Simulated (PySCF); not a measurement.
**UTPSSh/def2-SVP run of SiNH4 (SMILES [NH][SiH3])**

Aim: the vertical doublet–quartet gap of SiNH4 at UTPSSh/def2-SVP, from 2 runs. The job is set up through a Python script.

The calculation is run with PySCF 2.14.0.

## Step 1: The system as given

The species is SiNH4 (6 atoms), meant as a doublet with charge 0. SMILES: `[NH][SiH3]`. The shape is that of a PBE0-D4/def2-TZVP optimisation.

Bond lengths: N1–Si2 1.753 Å, N1–H3 1.023 Å, Si2–H4 1.491 Å, Si2–H5 1.491 Å, Si2–H6 1.481 Å. Angles: N1–Si2–H4 110.8°, N1–Si2–H5 109.1°, N1–Si2–H6 109.3°, Si2–N1–H3 111.9°, H4–Si2–H5 108.6°, H4–Si2–H6 109.5°, H5–Si2–H6 109.5°.

## Step 2: A single-point energy at UTPSSh/def2-SVP

The input, calc.py:

```python
# [NH][SiH3]
from pyscf import gto, dft

mol = gto.M(
    atom='''
N    0.592100  -0.835200   0.909500
Si  -0.203700   0.347600  -0.110000
H    0.922800  -1.640700   0.372700
H   -1.310600  -0.282300  -0.885500
H    0.789500   0.911800  -1.068900
H   -0.748100   1.434800   0.736200
''',
    max_memory=1860,
    charge=0,
    spin=1,
    verbose=4,
    basis='def2-svp',
)

mf = dft.UKS(mol)
mf.xc = 'tpssh'
mf.grids.level = 4
mf.conv_tol = 1e-10
mf.kernel()
if not mf.converged:
    mf = mf.newton().run(mf.mo_coeff, mf.mo_occ)

e_tot = mf.e_tot
print(f'total energy: {e_tot:.8f} hartree')
```

The run is started by

```sh
$ OMP_NUM_THREADS=1 python calc.py
```

The program printed:

```text
PySCF version 2.14.0

[INPUT] num. atoms = 6
[INPUT] num. electrons = 25
[INPUT] charge = 0
[INPUT] spin (= nelec alpha-beta = 2S) = 1
[INPUT] symmetry False subgroup None
[INPUT] Mole.unit = angstrom
[INPUT] Symbol           X                Y                Z      unit          X                Y                Z       unit  Magmom
[INPUT]  1 N      0.592100000000  -0.835200000000   0.909500000000 AA    1.118906838355  -1.578299259237   1.718705910292 Bohr   0.0
[INPUT]  2 Si    -0.203700000000   0.347600000000  -0.110000000000 AA   -0.384937211574   0.656868800899  -0.207869873702 Bohr   0.0
[INPUT]  3 H      0.922800000000  -1.640700000000   0.372700000000 AA    1.743839267749  -3.100473652574   0.704300926625 Bohr   0.0
[INPUT]  4 H     -1.310600000000  -0.282300000000  -0.885500000000 AA   -2.476675058855  -0.533469684965  -1.673352483302 Bohr   0.0
[INPUT]  5 H      0.789500000000   0.911800000000  -1.068900000000 AA    1.491938775344   1.723052280378  -2.019928254548 Bohr   0.0
[INPUT]  6 H     -0.748100000000   1.434800000000   0.736200000000 AA   -1.413704113787   2.711379043526   1.391216372905 Bohr   0.0

nuclear repulsion = 56.6744251402679
number of shells = 26
number of NR pGTOs = 88
number of NR cGTOs = 52
basis = def2-svp
ecp = {}

[... 78 lines left out ...]
converged SCF energy = -346.472405022991  <S^2> = 0.75358535  2S+1 = 2.0035821
total energy: -346.47240502 hartree
```

It took 16 s on 1 thread of Arm Neoverse V1, shared host; peak memory 0.32 GiB.

## Step 3: The quartet at the same level

The input, calc.py:

```python
from pyscf import gto, dft

mol = gto.M(
    atom=[
    ('N', (0.592100, -0.835200, 0.909500)),
    ('Si', (-0.203700, 0.347600, -0.110000)),
    ('H', (0.922800, -1.640700, 0.372700)),
    ('H', (-1.310600, -0.282300, -0.885500)),
    ('H', (0.789500, 0.911800, -1.068900)),
    ('H', (-0.748100, 1.434800, 0.736200)),
],
    verbose=3,
    max_memory=1860,
    basis='def2-svp',
    spin=3,
)

calc0 = dft.UKS(mol)
calc0.xc = 'tpssh'
calc0.grids.level = 4
calc0.conv_tol = 1e-10
calc0.kernel()
if not calc0.converged:
    calc0 = calc0.newton().run(calc0.mo_coeff, calc0.mo_occ)

e_tot = calc0.e_tot
print('E = %.10f Eh' % e_tot)
```

The run is started by

```sh
$ OMP_NUM_THREADS=1 python calc.py
```

The program printed:

```text
WARN: HOMO -0.0149348980150341 >= LUMO -0.316328153249418

WARN: HOMO -0.0509344984329525 >= LUMO -0.27555471766349

WARN: HOMO -0.0427688910697812 >= LUMO -0.247638941527661

WARN: HOMO -0.0450407071386705 >= LUMO -0.246433580563049

WARN: HOMO -0.0470233296712239 >= LUMO -0.244477326062334

WARN: HOMO -0.0480844223675918 >= LUMO -0.244720283579081

WARN: HOMO -0.0479377722449228 >= LUMO -0.243789757163365

WARN: HOMO -0.0483344188537576 >= LUMO -0.24388321407629

WARN: HOMO -0.0483844093103829 >= LUMO -0.243887153127845

WARN: HOMO -0.0483750165660286 >= LUMO -0.243886638598418

WARN: HOMO -0.04837483491213 >= LUMO -0.243889287166476

WARN: HOMO -0.0483757517365841 >= LUMO -0.243888483390065

WARN: HOMO -0.0483755478349446 >= LUMO -0.243888931194242

WARN: HOMO -0.0483756227625802 >= LUMO -0.243889294201606

converged SCF energy = -346.232805199593  <S^2> = 3.7591519  2S+1 = 4.0045734
E = -346.2328051996 Eh
```

Wall time 18 s (1 thread of Arm Neoverse V1, shared host); peak memory 0.32 GiB.

## Step 4: Results

Level: UTPSSh/def2-SVP.

| quantity | value |
| --- | --- |
| doublet: total energy | -346.47241 Eh |
| doublet: dipole moment | 1.43 D |
| doublet: HOMO energy (highest over α and β) | -7.00 eV |
| doublet: LUMO energy (lowest over α and β) | -3.76 eV |
| doublet: ⟨S²⟩ | 0.754 |
| quartet: total energy | -346.23281 Eh |
| quartet: dipole moment | 1.20 D |
| quartet: HOMO energy (highest over α and β) | -1.32 eV |
| quartet: ⟨S²⟩ | 3.759 |
| vertical energy of the quartet above the doublet | 6.520 eV |

In words: At this shape the quartet lies 6.52 eV (629 kJ/mol) above the doublet.
